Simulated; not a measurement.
Program: an electronic-structure code.

Input:

```yaml
crystal:
  periodic: [false, false, false]
  atoms:
    - { symbol: C, position_ang: [0.245614, 1.985772, -0.69252] }
    - { symbol: O, position_ang: [-0.140288, 1.106741, 0.043289] }
    - { symbol: C, position_ang: [0.118745, -1.069093, -0.068286] }
    - { symbol: "N", position_ang: [-0.449212, -1.52753, 0.990359] }
    - { symbol: H, position_ang: [0.013854, 3.048319, -0.468911] }
    - { symbol: H, position_ang: [0.839715, 1.778441, -1.610386] }
    - { symbol: H, position_ang: [-0.436819, -1.05061, -1.007928] }
    - { symbol: H, position_ang: [1.198926, -0.910148, -0.06974] }
    - { symbol: H, position_ang: [0.054359, -1.616707, 1.872218] }
    - { symbol: H, position_ang: [-1.444892, -1.745205, 1.011916] }
total_charge: 1
basis:
  gaussian: { orbitals: def2-SVP }
hamiltonian:
  xc: pbe0
  dispersion: d4
neb:
  order_check: false
  images: 5
  f_tol: 0.05
  max_iterations: 8
  initial_path: linear
  final_atoms:
    - { symbol: H, position_ang: [0.05814755, -1.61827942, 1.8720778] }
    - { symbol: H, position_ang: [-1.4435666, -1.7467883, 1.01615335] }
    - { symbol: H, position_ang: [1.1966792, -0.91056921, -0.07227778] }
    - { symbol: H, position_ang: [-0.44172485, -1.05216191, -1.00662146] }
    - { symbol: H, position_ang: [0.84791844, 1.78174975, -1.60715904] }
    - { symbol: H, position_ang: [0.01256825, 3.05027094, -0.46984975] }
    - { symbol: "N", position_ang: [-0.44796585, -1.52851261, 0.99166459] }
    - { symbol: C, position_ang: [0.11665851, -1.07079994, -0.06890934] }
    - { symbol: O, position_ang: [-0.14521608, 1.10746017, 0.03827786] }
    - { symbol: C, position_ang: [0.24650343, 1.98761052, -0.69334525] }
```

Launched with:

```bash
$ dft run input.yaml --threads 1 --pin off --max-ram 2048MiB --backend cpu --events-out ev --progress --plain --runs-dir out
```

Problem. Does this input run?

Solution. The program refused the input.

```
Error: 8 input errors — fix all and re-run
  1. invalid value for `neb.final_atoms`: atom 0 is H but atom 0 of crystal.atoms is C — the final endpoint must list the same atoms in the same order
  2. invalid value for `neb.final_atoms`: atom 1 is H but atom 1 of crystal.atoms is O — the final endpoint must list the same atoms in the same order
  3. invalid value for `neb.final_atoms`: atom 2 is H but atom 2 of crystal.atoms is C — the final endpoint must list the same atoms in the same order
  4. invalid value for `neb.final_atoms`: atom 3 is H but atom 3 of crystal.atoms is N — the final endpoint must list the same atoms in the same order
  5. invalid value for `neb.final_atoms`: atom 6 is N but atom 6 of crystal.atoms is H — the final endpoint must list the same atoms in the same order
  6. invalid value for `neb.final_atoms`: atom 7 is C but atom 7 of crystal.atoms is H — the final endpoint must list the same atoms in the same order
  7. invalid value for `neb.final_atoms`: atom 8 is O but atom 8 of crystal.atoms is H — the final endpoint must list the same atoms in the same order
  8. invalid value for `neb.final_atoms`: atom 9 is C but atom 9 of crystal.atoms is H — the final endpoint must list the same atoms in the same order
```

The PBE0-D4/def2-SVP path search behind this (10 atoms in its input) lasted 0.02 s of wall time on one thread of Arm Neoverse V2. The host was shared, and the program was a development build.
